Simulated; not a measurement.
Interaction energy ladder

The pair of N₂ (SMILES N#N, atoms 1–2) and OCS (SMILES O=C=S, atoms 3–5), both closed shells, in one local arrangement (a lower one may exist), relaxed at PBE0-D4/def2-TZVP:

N1  (0.011, 0.211, -2.869)
N2  (-0.171, 0.239, -1.796)
O3  (-1.065, 0.487, 1.552)
C4  (-0.064, -0.083, 1.554)
S5  (1.289, -0.855, 1.559)
(Å)

Computed with an electronic-structure code (basis: def2-TZVPPD, with def2-QZVPPD for the basis limit); correlated methods freeze the cores. B3LYP uses VWN-RPA correlation. Extrapolation: Hartree–Fock as exp(−7.88 √X), correlation as X^−2.97. Interaction energies count from these two fragments, frozen as in the pair, with the counterpoise correction; negative means bound.

Question: What is the interaction energy by CCSD(T) at an estimated basis limit (MP2 extrapolated from triple and quadruple zeta, plus CCSD(T) − MP2 in triple zeta)? (Judge from chemistry; the value comes from the calculation.)

Answer: By the calculation: -2.9 kJ/mol. Hartree–Fock alone gives 1.2 kJ/mol at the basis limit, so without correlation the pair would not bind at this distance. It counts from the two fragments frozen as in the pair.

The same quantity by other methods in triple zeta, and each one's difference from that estimate:
```tsv
method	E_int (kJ/mol)	difference
PBE-D4	-3.6	-0.6
revPBE-D4	-2.9	0.1
BLYP-D4	-2.4	0.5
r2SCAN-D4	-2.4	0.5
B97M-V	-2.8	0.1
PBE0-D4	-3.2	-0.2
B3LYP-D4	-2.9	0.1
HSE06-D4	-3.2	-0.2
wB97X-V	-3.1	-0.1
wB97M-V	-2.8	0.1
B2PLYP	-0.9	2.1
HF	1.2	4.1
MP2	-3.3	-0.4
CCSD	-1.9	1.0
CCSD(T)	-2.5	0.4
```
Differences are method less estimate.

Question: Which atoms make the shortest contact between the fragments?

Answer: N2 and C4, 3.37 Å apart.

Basis-set superposition shift (counterpoise-corrected less uncorrected): CCSD(T) 1.4; MP2 1.3; HF 0.1; PBE0-D4 0.2; wB97M-V 0.2 kJ/mol.

The T1 diagnostic stays at or below 0.021.

For scale, one of the runs: CCSD(T)/def2-TZVPPD, 202 basis functions, launched by `dft run in.yaml --threads 4 --pin off --events-out ev --progress --plain --max-ram 9574MiB`. Hardware: 4 CPU threads of an Arm Neoverse V2, shared host. Wall time 41 s; peak host memory 2.6 GiB.
